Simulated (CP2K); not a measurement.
# BPH4 (SMILES BP): a chain of runs

Wanted: a structure relaxation (GFN1-xTB), then a short trajectory (GFN1-xTB) of BPH4. 

Program for the calculation: CP2K 2026.2.

6 further runs of the same task are left out: 1 that didn't finish, 5 set aside as unsound or not needed.

**1. The molecule**

BPH4: 6 atoms, total charge 0, spin state singlet. SMILES: `BP`. Geometry: relaxed at GFN2-xTB. The run starts from this shape.

Bond lengths: B1–P2 1.841 Å, B1–H3 1.169 Å, B1–H4 1.169 Å, P2–H5 1.378 Å, P2–H6 1.378 Å. Angles: B1–P2–H5 103.7°, B1–P2–H6 103.7°, P2–B1–H3 119.5°, P2–B1–H4 119.5°, H5–P2–H6 96.8°, H3–B1–H4 120.3°.

**2. A structure relaxation at GFN1-xTB (run 1)**

Input file gas.inp:

```
&GLOBAL
  PROJECT_NAME gas
  RUN_TYPE GEO_OPT
  PRINT_LEVEL LOW
&END GLOBAL

&FORCE_EVAL
  METHOD QS
  &DFT
    CHARGE 0
    MULTIPLICITY 1
    # Quickstep
    &QS
      METHOD XTB
      EPS_DEFAULT 1.0E-10
      &XTB
        GFN_TYPE TBLITE
        &TBLITE
          METHOD GFN1
        &END TBLITE
        CHECK_ATOMIC_CHARGES F
      &END XTB
    &END QS
    # cluster boundary conditions
    &POISSON
      PERIODIC NONE
      POISSON_SOLVER ANALYTIC
    &END POISSON
    &SCF
      SCF_GUESS ATOMIC
      EPS_SCF 1.0E-07
      MAX_SCF 150
      ADDED_MOS 2
      &DIAGONALIZATION
        ALGORITHM STANDARD
      &END DIAGONALIZATION
      &MIXING
        METHOD DIRECT_P_MIXING
        ALPHA 0.4
      &END MIXING
    &END SCF
    # extra output
    &PRINT
      &MOMENTS
        PERIODIC F
        REFERENCE COM
        MAX_MOMENT 1
      &END MOMENTS
      &MULLIKEN OFF
      &END MULLIKEN
      &HIRSHFELD OFF
      &END HIRSHFELD
    &END PRINT
  &END DFT
  # structure
  &SUBSYS
    # vacuum box
    &CELL
      ABC [angstrom] 11.5 13.1 11.9
      PERIODIC NONE
    &END CELL
    &COORD
      B      5.854180     5.696375     6.169275
      P      6.230260     7.493105     6.310025
      H      5.074060     5.213145     6.893325
      H      6.510750     5.023465     5.474465
      H      6.450630     7.883385     5.006675
      H      4.989250     8.076535     6.448605
    &END COORD
  &END SUBSYS
&END FORCE_EVAL

# ionic moves
&MOTION
  &GEO_OPT
    OPTIMIZER BFGS
    MAX_ITER 100
    MAX_FORCE 4.5E-04
    RMS_FORCE 3.0E-04
  &END GEO_OPT
  # extra output
  &PRINT
    &TRAJECTORY
      &EACH
        GEO_OPT 1
      &END EACH
    &END TRAJECTORY
    &FORCES ON
      &EACH
        GEO_OPT 1
      &END EACH
    &END FORCES
    &RESTART OFF
    &END RESTART
    &RESTART_HISTORY OFF
    &END RESTART_HISTORY
  &END PRINT
&END MOTION
```

Launch:

```sh
OMP_NUM_THREADS=1 cp2k.psmp gas.inp > gas.out
```

Standard output:

```text
CP2K| version string:                                       CP2K version 2026.2
[...]
 GLOBAL| Method name                                                        CP2K
[...]
 GLOBAL| Run type                                                        GEO_OPT
[...]
                             - Atoms:                                          6
[...]
                             - Spherical basis functions:                     21
[...]
 Number of electrons:                                                         12
[...]
  *** SCF run converged in    10 steps ***
[...]
 ENERGY| Total FORCE_EVAL ( QS ) energy [hartree]             -6.128945078772789
[...]
 OPT| Step number                                                              0
[...]
 OPT| Total energy [hartree]                                       -6.1289450788
[...]
 OPT| Step number                                                              3
[...]
 OPT| Total energy [hartree]                                       -6.1304843273
[...]
 OPT| Step number                                                              4
[...]
 OPT| Total energy [hartree]                                       -6.1304879713
[...]
 ***                    GEOMETRY OPTIMIZATION COMPLETED                      ***
[...]
  *** SCF run converged in     1 steps ***
[...]
  Fermi energy:                                                -0.31811969324721
[...]
 TB_DIPOLE| Moment [Debye]         -0.14885900       0.54200394      -0.22320833
 TB_DIPOLE| Derivative [a.u.]       0.00000000       0.00000000       0.00000000
 ENERGY| Total FORCE_EVAL ( QS ) energy [hartree]             -6.130487971262731
[...]
```

It took 0.34 s on 1 thread of Arm Neoverse V1, shared host.

Steps, from the record of the run:

| step | energy from the first frame kept (eV) | largest force (eV/Å) |
| --- | --- | --- |
| 1 | 0.0000 | 0.2462 |
| 2 | -0.0038 | 0.1437 |
| 3 | -0.0052 | 0.0515 |
| 4 | -0.0053 | 0.0206 |
| 5 | -0.0053 | 0.0206 |

After the run. Bond lengths: B1–P2 1.876 Å, B1–H3 1.191 Å, B1–H4 1.191 Å, P2–H5 1.387 Å, P2–H6 1.387 Å. Angles: B1–P2–H5 100.1°, B1–P2–H6 100.1°, P2–B1–H3 121.0°, P2–B1–H4 121.0°, H5–P2–H6 95.6°, H3–B1–H4 116.2°.

**3. Molecular dynamics at GFN1-xTB (NVE dynamics) (run 2)**

Input file cp2k_ase.py:

```python
import numpy as np
from ase import Atoms
from ase.calculators.cp2k import CP2K
from ase import units
from ase.md.verlet import VelocityVerlet
from ase.md.velocitydistribution import MaxwellBoltzmannDistribution, Stationary, ZeroRotation

atoms = Atoms(['B', 'P', 'H', 'H', 'H', 'H'],
              positions=[(5.838393, 5.717126, 6.150488),
                         (6.260043, 7.535959, 6.334373),
                         (5.075941, 5.185592, 6.895024),
                         (6.508824, 4.996472, 5.480141),
                         (6.441342, 7.879237, 5.002395),
                         (4.984591, 8.071629, 6.439952)])
atoms.set_cell([11.5, 13.1, 11.9])
atoms.center()
template = """
&FORCE_EVAL
  METHOD Quickstep
  &DFT
    &QS
      METHOD XTB
      EPS_DEFAULT 1.0E-10
      &XTB
        GFN_TYPE TBLITE
        &TBLITE
          METHOD GFN1
        &END TBLITE
        CHECK_ATOMIC_CHARGES F
      &END XTB
    &END QS
    &POISSON
      PERIODIC NONE
      POISSON_SOLVER ANALYTIC
    &END POISSON
    &SCF
      SCF_GUESS ATOMIC
      EPS_SCF 1.0E-07
      MAX_SCF 150
      ADDED_MOS 2
      &DIAGONALIZATION
        ALGORITHM STANDARD
      &END DIAGONALIZATION
      &MIXING
        METHOD DIRECT_P_MIXING
        ALPHA 0.4
      &END MIXING
    &END SCF
    &PRINT
      &MOMENTS
        PERIODIC F
        REFERENCE COM
        MAX_MOMENT 1
      &END MOMENTS
      &MULLIKEN OFF
      &END MULLIKEN
      &HIRSHFELD OFF
      &END HIRSHFELD
    &END PRINT
  &END DFT
  &SUBSYS
  &END SUBSYS
&END FORCE_EVAL
"""
cp2k = CP2K(command="cp2k.psmp -s", label="mol", inp=template, basis_set=None, basis_set_file=None, potential_file=None, pseudo_potential=None, xc=None, cutoff=None, max_scf=None, charge=None, uks=False,
            force_eval_method=None, print_level="LOW", poisson_solver=None, stress_tensor=False)
atoms.calc = cp2k
MaxwellBoltzmannDistribution(atoms, temperature_K=500, rng=np.random.default_rng(4606))
Stationary(atoms)
ZeroRotation(atoms)
dyn = VelocityVerlet(atoms, timestep=0.5 * units.fs, trajectory="md.traj")
def report():
    print(f"{dyn.nsteps:4d} {atoms.get_potential_energy():16.6f} {atoms.get_kinetic_energy():10.6f} {atoms.get_temperature():8.1f}")
dyn.attach(report)
print("step   Epot/eV   Ekin/eV   T/K")
dyn.run(80)
```

Launch:

```sh
OMP_NUM_THREADS=1 python cp2k_ase.py
```

Standard output:

```text
cp2k_ase.py:68: DeprecationWarning: Use thermalize_momenta
  MaxwellBoltzmannDistribution(atoms, temperature_K=500, rng=np.random.default_rng(4606))
step   Epot/eV   Ekin/eV   T/K
   0      -166.819061   0.160037    206.3
   1      -166.815210   0.156258    201.5
   2      -166.804970   0.146150    188.4
   3      -166.790328   0.131666    169.8
   4      -166.773733   0.115227    148.6
   5      -166.757643   0.099270    128.0
   6      -166.744163   0.085884    110.7
   7      -166.734791   0.076558     98.7
   8      -166.730267   0.072029     92.9
   9      -166.730517   0.072226     93.1
  10      -166.734689   0.076302     98.4
  11      -166.741265   0.082751    106.7
  12      -166.748253   0.089598    115.5
  13      -166.753461   0.094673    122.1
  14      -166.754866   0.095980    123.8
  15      -166.751058   0.092140    118.8
  16      -166.741721   0.082865    106.8
  17      -166.728011   0.069315     89.4
  18      -166.712607   0.054144     69.8
  19      -166.699222   0.040992     52.9
  20      -166.691531   0.033451     43.1
  21      -166.691860   0.033782     43.6
  22      -166.700229   0.042001     54.2
  23      -166.714300   0.055829     72.0
  24      -166.730254   0.071534     92.2
  25      -166.744118   0.085219    109.9
  26      -166.752917   0.093942    121.1
  27      -166.755257   0.096307    124.2
  28      -166.751332   0.092482    119.2
  29      -166.742561   0.083853    108.1
  30      -166.731077   0.072522     93.5
  31      -166.719231   0.060813     78.4
  32      -166.709172   0.050859     65.6
  33      -166.702557   0.044305     57.1
  34      -166.700355   0.042115     54.3
  35      -166.702772   0.044498     57.4
  36      -166.709259   0.050908     65.6
  37      -166.718593   0.060131     77.5
  38      -166.729031   0.070438     90.8
  39      -166.738533   0.079807    102.9
  40      -166.745059   0.086220    111.2
  41      -166.746952   0.088050    113.5
  42      -166.743377   0.084489    108.9
  43      -166.734734   0.075953     97.9
  44      -166.722875   0.064285     82.9
  45      -166.710903   0.052539     67.7
  46      -166.702420   0.044245     57.0
  47      -166.700373   0.042274     54.5
  48      -166.705929   0.047758     61.6
  49      -166.717980   0.059619     76.9
  50      -166.733557   0.074959     96.7
  51      -166.748914   0.090112    116.2
  52      -166.760738   0.101816    131.3
  53      -166.766978   0.108034    139.3
  54      -166.767111   0.108229    139.5
  55      -166.761956   0.103190    133.1
  56      -166.753231   0.094605    122.0
  57      -166.743065   0.084574    109.0
  58      -166.733555   0.075174     96.9
  59      -166.726435   0.068126     87.8
  60      -166.722858   0.064578     83.3
  61      -166.723299   0.065006     83.8
  62      -166.727547   0.069201     89.2
  63      -166.734767   0.076335     98.4
  64      -166.743612   0.085073    109.7
  65      -166.752392   0.093734    120.9
  66      -166.759284   0.100515    129.6
  67      -166.762622   0.103771    133.8
  68      -166.761259   0.102383    132.0
  69      -166.754967   0.096145    124.0
  70      -166.744761   0.086077    111.0
  71      -166.732963   0.074479     96.0
  72      -166.722805   0.064527     83.2
  73      -166.717533   0.059391     76.6
  74      -166.719253   0.061117     78.8
  75      -166.728060   0.069795     90.0
  76      -166.741925   0.083442    107.6
  77      -166.757423   0.098713    127.3
  78      -166.770923   0.112045    144.5
  79      -166.779665   0.120716    155.7
  80      -166.782348   0.123422    159.1
```

mol.out:

```text
CP2K| version string:                                       CP2K version 2026.2
 CP2K| Input file name                                                   mol.inp

[... 110 lines left out ...]
 TB_DIPOLE| Ref. Point [Bohr]      11.56360148      13.29326618      11.82748345
[... 74 lines left out ...]
  *** SCF run converged in     9 steps ***
[... 50 lines left out ...]
  Non-self consistent dispersion energy:                       -0.00122864804465
[... 52 lines left out ...]
 TB_DIPOLE| Dipole type                                             non-periodic
[... 63 lines left out ...]
  Step     Update method      Time    Convergence         Total energy    Change
[... 61 lines left out ...]
  Self-consistent dispersion energy:                            0.00000000000000
[... 51 lines left out ...]
  Total energy (extrapolated to T->0):                         -6.12722484383620
[... 1 line left out ...]
 TB_DIPOLE| Dipole type                                             non-periodic
 TB_DIPOLE| Ref. Point [Bohr]      11.56360205      13.29326567      11.82748408
 TB_DIPOLE| Moment [a.u.]          -0.05595440       0.18561406      -0.05222041
 TB_DIPOLE| Moment [Debye]         -0.14222189       0.47178384      -0.13273104
 TB_DIPOLE| Derivative [a.u.]       0.00000000       0.00000000       0.00000000

 ENERGY| Total FORCE_EVAL ( QS ) energy [hartree]             -6.127224843836198

 Extrapolation method: ASPC

 Number of electrons:                                                         12
 Number of occupied orbitals:                                                  6
 Number of molecular orbitals:                                                21

 Number of orbital functions:                                                 21
 Number of independent orbital functions:                                     21

 SCF WAVEFUNCTION OPTIMIZATION

  Step     Update method      Time    Convergence         Total energy    Change
  ------------------------------------------------------------------------------
     1 TBLite/Diag 0.40E+00    0.0     0.00597172        -6.1272329140 -6.13E+00
     2 TBLite/Diag 0.40E+00    0.0     0.00123
```

Run time: 2.5 s. Hardware: 1 thread of Arm Neoverse V1, shared host.

Step by step:

```
step  potential energy change (eV)  largest force (eV/Å)  temperature (K)
   0                        0.0000                0.0206              206
   4                        0.0453                1.0994              149
   8                        0.0888                1.3758               93
  12                        0.0708                0.8472              116
  16                        0.0773                1.2628              107
  20                        0.1275                2.4095               43
  24                        0.0888                1.6855               92
  28                        0.0677                0.8033              119
  32                        0.1099                1.2934               66
  36                        0.1098                1.2419               66
  40                        0.0740                0.9255              111
  44                        0.0962                1.4055               83
  48                        0.1131                1.7154               62
  52                        0.0583                0.5732              131
  56                        0.0658                1.3604              122
  60                        0.0962                1.8653               83
  64                        0.0754                1.4832              110
  68                        0.0578                1.1232              132
  72                        0.0963                1.5095               83
  76                        0.0771                1.3480              108
  80                        0.0367                0.7653              159
```

**4. Summary of results**

| quantity | value |
| --- | --- |
| run 1, GFN1-xTB: total energy at the end | -6.13049 Eh |
| run 1, GFN1-xTB: dipole moment (from atomic charges alone) | 0.60 D |
| run 2, GFN1-xTB: potential energy of the last frame | -6.12914 Eh |

The dipole (run 1, GFN1-xTB) comes from point charges on the atoms alone, without atomic dipoles, so it is partial. The optimisation (run 1, GFN1-xTB) took 4 steps and changed the energy by -0.042 eV. The run spans only 40 fs, so it is not equilibrated: the temperature averages 106 K over its second half, against 206 K at the start, as kinetic energy flows into the vibrations of a start near a minimum.
